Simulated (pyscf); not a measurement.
Optimised with ωB97X-D3(BJ)/def2-SVP in PySCF.

Q: For HO–P(OH)–OH (SMILES OP(O)O) + GaH₃ (SMILES [GaH3]) → HO–P(OH)–O–GaH₂ (SMILES OP(O)[O][GaH2]) + H₂ (SMILES [H][H]), a four-centre exchange (singlet surface; H–O, Ga–H broken, Ga–O, H–H formed), PBE/def2-TZVP gives ΔE‡ = -9.6 kJ/mol and ΔE = -92.2 kJ/mol (zero: the separated reactants). In which direction and how far do PBE0-D3(BJ)/def2-TZVP, M06-2X/def2-TZVP, ωB97M-D3(BJ)/def2-TZVP move these?

A: PBE0-D3(BJ): ΔE‡ = -0.7 kJ/mol, ΔE = -95.4 kJ/mol; M06-2X: ΔE‡ = -12.1 kJ/mol, ΔE = -125.0 kJ/mol; ωB97M-D3(BJ): ΔE‡ = 7.2 kJ/mol, ΔE = -95.3 kJ/mol. PBE's barrier lies among them. Its reaction energy lies over all of them, by 3.1 to 32.8 kJ/mol. On the reactant side the descent ends in an adduct with a Ga–O contact (not fully relaxed), 76.2 kJ/mol under the separated species and 72.8 kJ/mol under the saddle at ωB97X-D3(BJ)/def2-TZVP. On the product side the descent ends in a complex of H₂ with HO–P(OH)–O–GaH₂, the latter with Ga–O and Ga–P contacts within itself (not fully relaxed), 5.5 kJ/mol under the separated species and 116.2 kJ/mol under the saddle at ωB97X-D3(BJ)/def2-TZVP. At PBE, PBE0-D3(BJ), M06-2X the saddle lies under the separated reactants, which points to a path from their complex (located at ωB97X-D3(BJ) alone). At ωB97X-D3(BJ)/def2-TZVP the barrier from the zero used here is -3.4 kJ/mol. HO–P(OH)–O–GaH₂ is closed by a dative Ga–O contact into a four-membered Ga–O–P–O ring, which brings Ga close to P without a dative bond between them. This is the saddle that the search found; another between the same sides may lie lower. Elements up to Kr have no core potential and no relativistic terms here.
